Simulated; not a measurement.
# H3NSi: ladder of basis sets from a Python script

Aim: a ladder of basis sets, for H3NSi, run from a script. SMILES: N[SiH].

All numbers are computed with the Python package of the program. The levels of theory stand in the script.

### Step 1. The system

Bond lengths: N1–Si2 1.716 Å, N1–H3 0.966 Å, N1–H4 1.010 Å, Si2–H5 1.492 Å. Angles: N1–Si2–H5 105.0°, Si2–N1–H3 112.4°, Si2–N1–H4 104.7°, H3–N1–H4 101.3°.

No structure file is read: the coordinates are typed or built in the script.

### Step 2. Script

h3nsi.py

```python
# -*- coding: utf-8 -*-
from dataclasses import dataclass
import logging
import sys

import dft
from ase import Atoms

logging.basicConfig(stream=sys.stdout, format='[%(levelname)s] %(message)s')
logger = logging.getLogger('h3nsi')
logger.setLevel(logging.INFO)


@dataclass(frozen=True)
class Settings:
    functional: str = 'B3LYP'


cfg = Settings()


def main():
    atoms = Atoms(['N', 'Si', 'H', 'H', 'H'], positions=[
        (-0.2074, -0.6667, 0.4289),
        (0.4737, 0.9001, 0.5943),
        (0.2725, -1.2105, -0.2086),
        (-1.0805, -0.5159, -0.0567),
        (0.5916, 1.4193, -0.7993),
    ])
    system = dft.Crystal.molecule_from_ase(atoms)

    calc = system.calculation().functional(cfg.functional)

    energies = {}
    for basis in ['STO-3G', '6-31G', '6-31G*', 'def2-SVP', 'def2-SVPD', 'def2-TZVP', 'def2-TZVPP']:
        rep = calc.basis(gaussian=basis).run(threads=1).report
        size = rep['n_frozen'] + rep['n_occupied'][0] + rep['n_virtual'][0]
        energies[basis] = (rep['reference_energy_ev'] / 27.211386246, rep['free_energy_ev'] / 27.211386246)
        logger.info(f'{basis:14s} {size:4d} orbitals  reference {energies[basis][0]:14.6f} Ha  total {energies[basis][1]:14.6f} Ha')

    last = energies['def2-TZVPP'][1]
    for basis, (_, total) in energies.items():
        logger.info(f'{basis:14s} lies {27.211386 * (total - last):9.4f} eV above def2-TZVPP')


if __name__ == '__main__':
    main()
```

### Step 3. The input behind the calls

The engine receives this input (first run):

```yaml
crystal:
  periodic: [false, false, false]
  atoms:
    - { symbol: "N", position_ang: [-0.2074, -0.6667, 0.4289] }
    - { symbol: Si, position_ang: [0.4737, 0.9001, 0.5943] }
    - { symbol: H, position_ang: [0.2725, -1.2105, -0.2086] }
    - { symbol: H, position_ang: [-1.0805, -0.5159, -0.0567] }
    - { symbol: H, position_ang: [0.5916, 1.4193, -0.7993] }
basis:
  gaussian:
    orbitals: STO-3G
hamiltonian:
  xc: b3lyp
```

### Step 4. The run

Started as:

```
> python h3nsi.py
```

Standard output:

```text
[INFO] STO-3G           17 orbitals  reference    -341.842201 Ha  total    -341.842201 Ha
[INFO] 6-31G            28 orbitals  reference    -345.918823 Ha  total    -345.918823 Ha
[INFO] 6-31G*           40 orbitals  reference    -345.974433 Ha  total    -345.974433 Ha
[INFO] def2-SVP         47 orbitals  reference    -345.861876 Ha  total    -345.861876 Ha
[INFO] def2-SVPD        68 orbitals  reference    -345.874646 Ha  total    -345.874646 Ha
[INFO] def2-TZVP        86 orbitals  reference    -346.039436 Ha  total    -346.039436 Ha
[INFO] def2-TZVPP      115 orbitals  reference    -346.041939 Ha  total    -346.041939 Ha
[INFO] STO-3G         lies  114.2807 eV above def2-TZVPP
[INFO] 6-31G          lies    3.3501 eV above def2-TZVPP
[INFO] 6-31G*         lies    1.8369 eV above def2-TZVPP
[INFO] def2-SVP       lies    4.8998 eV above def2-TZVPP
[INFO] def2-SVPD      lies    4.5522 eV above def2-TZVPP
[INFO] def2-TZVP      lies    0.0681 eV above def2-TZVPP
[INFO] def2-TZVPP     lies    0.0000 eV above def2-TZVPP
```

Run time: 5.7 s. Hardware: 1 thread of Arm Neoverse V2, shared host; peak memory 0.22 GiB.

### Step 5. What changed from run to run

The engine's inputs for some of the other runs:

Run 2, against run 1:

```diff
@@ -11 +11 @@
-    orbitals: STO-3G
+    orbitals: "6-31G"
```

Run 3, against run 1:

```diff
@@ -11 +11 @@
-    orbitals: STO-3G
+    orbitals: "6-31G*"
```

Run 6, against run 1:

```diff
@@ -11 +11 @@
-    orbitals: STO-3G
+    orbitals: def2-TZVP
```

### Step 6. What each run gave

One row for each of the 7 runs:

| run | basis | energy (eV) | SCF cycles | CPU time (s) |
| --- | --- | --- | --- | --- |
| 1 | STO-3G | -9302.0002 | 12 | 0.31 |
| 2 | 6-31G | -9412.9307 | 14 | 0.45 |
| 3 | 6-31G* | -9414.4439 | 14 | 0.56 |
| 4 | def2-SVP | -9411.3811 | 14 | 0.57 |
| 5 | def2-SVPD | -9411.7286 | 16 | 0.99 |
| 6 | def2-TZVP | -9416.2128 | 16 | 0.98 |
| 7 | def2-TZVPP | -9416.2808 | 15 | 1.2 |

### Step 7. What came out

| quantity | value |
| --- | --- |
| runs compared | 7 |
| change of the total from set to set | -110.931, -1.513, +3.063, -0.348, -4.484, -0.068 eV |

**Reading.** Against STO-3G: 6-31G -4076.6 mHa, 6-31G* -4132.2 mHa, def2-SVP -4019.7 mHa, def2-SVPD -4032.4 mHa, def2-TZVP -4197.2 mHa and def2-TZVPP -4199.7 mHa. The last step alone is -2.50 mHa (these two sets differ little on atoms other than hydrogen). Notes:
- The drop along the ladder measures the basis error, and is no property of the molecule.
- The geometry is a force-field or estimated start, not a minimum of this method, and the last set is no limit. Much of the fall in a total is atomic energy, which cancels in bond and reaction energies.
- b3lyp holds the VWN-RPA fit, as in Gaussian; the form of ORCA and Turbomole is b3lyp5.
- Totals across families of basis sets mostly measure their core functions.
